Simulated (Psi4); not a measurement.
# PBE/aug-pcseg-3 (density fitting, sweep point 4) run of [CHO3]− (SMILES O=C([O-])O)

Aim: the energy change on altering one bond length of [CHO3]− at PBE/aug-pcseg-3 (density fitting, sweep point 4), from 2 runs. 

The results are computed with Psi4 1.11.

### 1 The system as given

The species is [CHO3]− (5 atoms), meant as a singlet with charge -1. As SMILES, `O=C([O-])O`. The shape is that of a PBE0-D4/def2-TZVPD optimisation. This is one conformer, not always the lowest.

Bond lengths: O1–C2 1.247 Å, C2–O3 1.231 Å, C2–O4 1.429 Å, O4–H5 0.962 Å. Angles: O1–C2–O3 132.2°, O1–C2–O4 113.6°, O3–C2–O4 114.3°, C2–O4–H5 101.8°.

### 2 The energy at PBE/aug-pcseg-3 (density fitting, sweep point 4)

calc.inp

```
memory 1.6 GB

molecule system {
  -1 1
  O      0.30405693    -2.11800504    -1.26309294
  C      0.37662242    -0.57277599     0.51362756
  O      1.18126780    -0.73264682     2.68964719
  O     -0.67671093     1.83586893    -0.10582466
  H     -1.18523623     1.58774789    -1.83416818
  units bohr
  symmetry c1
}

set {
  basis aug-pcseg-3
  puream true
  scf_type df
  dft_radial_points 99
  dft_spherical_points 590
}

energy_value, wavefunction = energy("pbe", return_wfn=True)
print_variables()
```

The run is started by

```sh
$ psi4 -n 1 calc.inp calc.out
```

calc.out, shortened:

```text
[...]
  Running in c1 symmetry.
[...]
  Nuclear repulsion =  113.495534096080959
[...]
  Multiplicity = 1
[...]
  Nalpha       = 16
  Nbeta        = 16
[...]
    Number of basis functions: 389
[...]
   @DF-RKS iter   1:  -263.87211070295524   -1.16535e-01   2.85404e-03 ADIIS/DIIS
[...]
   @DF-RKS iter  10:  -264.32811491167610   -2.78831e-07   3.08170e-07 DIIS
[...]
    Orbital Energies [Eh]
    ---------------------
    Doubly Occupied:
       1A    -18.566264     2A    -18.498968     3A    -18.495991
       4A     -9.795456     5A     -0.790960     6A     -0.696267
       7A     -0.670189     8A     -0.312446     9A     -0.207571
      10A     -0.184488    11A     -0.183487    12A     -0.141466
      13A     -0.061923    14A     -0.030497    15A     -0.023405
      16A      0.005817
[...]
  @DF-RKS Final Energy:  -264.32811491167610
   => Energetics <=
    Nuclear Repulsion Energy =            113.4955340960809593
    One-Electron Energy =                -595.8270244273459184
    Two-Electron Energy =                 249.5348093403594305
    DFT Exchange-Correlation Energy =     -31.5314339207705743
    Empirical Dispersion Energy =           0.0000000000000000
    VV10 Nonlocal Energy =                  0.0000000000000000
    Total Energy =                       -264.3281149116760957
[...]
 Multipole Moments:
 ------------------------------------------------------------------------------------
     Multipole            Electronic (a.u.)      Nuclear  (a.u.)        Total (a.u.)
 ------------------------------------------------------------------------------------
 L = 1.  Multiply by 2.5417464519 to convert [e a0] to [Debye]
 Dipole X            :          0.3045184           -0.7201993           -0.4156809
 Dipole Y            :         -0.3706774            0.9626795            0.5920021
 Dipole Z            :          0.5089709           -1.1166492           -0.6076782
 Magnitude           :                                                    0.9447380
[...]
```

Run time: 65 s. Hardware: 1 thread of Intel Xeon Platinum 8488C (Sapphire Rapids), shared host; peak memory 1.3 GiB.

### 3 The distorted shape

input.inp

```
memory 1.6 GB

molecule {
  -1 1
  O      0.55829313    -1.99395775    -0.39900811
  C      0.63085861    -0.44872870     1.37771239
  O      1.43550399    -0.60859953     3.55373202
  O     -0.42247473     1.95991622     0.75826017
  H     -1.18523623     1.58774789    -1.83416818
  units bohr
  symmetry c1
}

set basis aug-pcseg-3
set puream true
set scf_type df
set dft_radial_points 99
set dft_spherical_points 590

energy_value = energy("pbe")
print_variables()
```

The run is started by

```sh
$ psi4 input.inp input.out -n 1
```

input.out, shortened:

```text
[...]
  Running in c1 symmetry.
[...]
  Nuclear repulsion =  111.497552963033968
[...]
  Multiplicity = 1
[...]
  Nalpha       = 16
  Nbeta        = 16
[...]
    Number of basis functions: 389
[...]
   @DF-RKS iter   1:  -263.71876224675742   -1.12267e-01   2.92170e-03 DIIS/ADIIS
[...]
   @DF-RKS iter  11:  -264.25300846099736   -2.23959e-07   1.23652e-07 DIIS
[...]
    Orbital Energies [Eh]
    ---------------------
    Doubly Occupied:
       1A    -18.586096     2A    -18.508384     3A    -18.498928
       4A     -9.797583     5A     -0.778290     6A     -0.677898
       7A     -0.658451     8A     -0.266196     9A     -0.197006
      10A     -0.184267    11A     -0.182931    12A     -0.136670
      13A     -0.053354    14A     -0.035164    15A     -0.027516
      16A      0.005731
[...]
  @DF-RKS Final Energy:  -264.25300846099736
   => Energetics <=
    Nuclear Repulsion Energy =            111.4975529630339679
    One-Electron Energy =                -591.9244109369508351
    Two-Electron Energy =                 247.5554345450086089
    DFT Exchange-Correlation Energy =     -31.3815850320891201
    Empirical Dispersion Energy =           0.0000000000000000
    VV10 Nonlocal Energy =                  0.0000000000000000
    Total Energy =                       -264.2530084609973642
[...]
 Multipole Moments:
 ------------------------------------------------------------------------------------
     Multipole            Electronic (a.u.)      Nuclear  (a.u.)        Total (a.u.)
 ------------------------------------------------------------------------------------
 L = 1.  Multiply by 2.5417464519 to convert [e a0] to [Debye]
 Dipole X            :          0.5094706           -0.8442066           -0.3347360
 Dipole Y            :         -0.4555297            0.9021737            0.4466440
 Dipole Z            :          1.0183234           -1.5381188           -0.5197954
 Magnitude           :                                                    0.7627098
[...]
```

Run time: 70 s. Hardware: 1 thread of Intel Xeon Platinum 8488C (Sapphire Rapids), shared host; peak memory 1.3 GiB.

### 4 Results

At PBE/aug-pcseg-3 (density fitting, sweep point 4):

| quantity | value |
| --- | --- |
| first shape: total energy | -264.32811 Eh |
| first shape: HOMO energy | 0.16 eV |
| first shape: LUMO energy | 2.58 eV |
| first shape: HOMO–LUMO gap (to an unbound level, set by the basis) | 2.43 eV |
| distorted shape: total energy | -264.25301 Eh |
| distorted shape: HOMO energy | 0.16 eV |
| distorted shape: LUMO energy | 1.84 eV |
| distorted shape: HOMO–LUMO gap (to an unbound level, set by the basis) | 1.68 eV |
| energy change with the O4–H5 bond stretched from 0.962 to 1.443 Å | 2.044 eV |

In words: With the O4–H5 bond stretched from 0.962 to 1.443 Å the energy rises by 2.04 eV (197 kJ/mol). The first shape isn't relaxed at this level, so the change isn't measured from a minimum. The HOMO (first shape) lies at positive energy, 0.16 eV, as semi-local functionals often give for anions; only total energies tell whether the electron is bound. The HOMO (distorted shape) lies at positive energy, 0.16 eV, as semi-local functionals often give for anions; only total energies tell whether the electron is bound.
